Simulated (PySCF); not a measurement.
Structure problem from calculated spectra and properties.

Formula: C3H5NO.

| Item | Value |
| --- | --- |
| Rotational structure | rotational constants A, B, C: 8.556, 4.138, 3.055 GHz [GFN2-xTB] |
| Dipole | 3.34 D [CAM-B3LYP/def2-SVPD] |
| Polarisability | 44.8 au [CAM-B3LYP/def2-SVPD] |
| XPS | C1s 291.5, C1s 292.4, C1s 294.0, N1s 405.4, O1s 539.6 eV [ΔSCF SCAN, pcX-2 on the ionised atom, pcseg-1 elsewhere, spin-free X2C] |
| UV, strongest line | among the 8 lowest singlet transitions: S7 at 8.90 eV (139 nm, f = 0.019) [TDDFT CAM-B3LYP/def2-SVPD] |
| Triplet | lowest triplet excitation (Tamm–Dancoff): 6.39 eV [TDA CAM-B3LYP/def2-SVPD] |

Gas-phase values; electronic properties from PySCF, density fitting. Levels stand in brackets. Isolated species at its GFN2-xTB geometry (one conformer only).

**Question.** What is the compound? Reason from the data.

**Answer.** Numbering: `[CH3:1][C@H:2]([OH:3])[C:4]#[N:5]`. Its formula, C3H5NO, gives 2 degrees of unsaturation: 0 rings and 2 π bonds in the structure found. The core levels belong to: C1s 291.5 eV, methyl carbon [C1]; C1s 292.4 eV, nitrile carbon [C4]; C1s 294.0 eV, carbinol carbon (C–OH) [C2]; N1s 405.4 eV, nitrile nitrogen [N5]; O1s 539.6 eV, alcohol oxygen [O3]. The optimised geometry has point group C1 and is an asymmetric top. Structure: lactonitrile (`C[C@H](O)C#N`). Computed isomers that give other values at the same levels: `C/N=C/C=O` (rotational constant A: 37.310 GHz; this holds for the one conformer computed); `[H]/N=C(/C)C=O` (rotational constant A: 10.293 GHz; this holds for the one conformer computed); `C=CNC=O` (static isotropic polarisability: 52.0 au). The assignments are read from this structure; whether some other isomer fits the data as well wasn't checked. The mirror image fits equally.

The values belong to the conformer `[CH3:1][C@H:2]([OH:3])[C:4]#[N:5]`: H–O3–C2–C1 -61°.

Run times: 5 timed runs behind this (inputs of 10 atoms) took 11 to 20 s of wall time each (median 11 s), on one thread (processor not recorded).
